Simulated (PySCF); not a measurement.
Donors bound to Zr(OH)4. All species are isolated molecules in the gas phase. One relaxed conformer stands for each flexible species; it need not be the lowest. Strings in code marks are SMILES.

Calculation: PySCF with TPSSh-D3(BJ)/def2-TZVP // PBE-D3(BJ)/def2-SVP. 

```
species                                   HOMO–LUMO gap (eV)  HOMO (eV)
----------------------------------------  ------------------  ---------
free base CH3OH                                         7.75      -7.00
adduct with O(CH3)2 ([Zr(OH)4(O(CH3)2)])                6.99      -7.10
adduct with pyridine                              (withheld)      -6.91
```

Q: Complete the blanks.

A: 
- adduct with pyridine, HOMO–LUMO gap (eV): 5.14
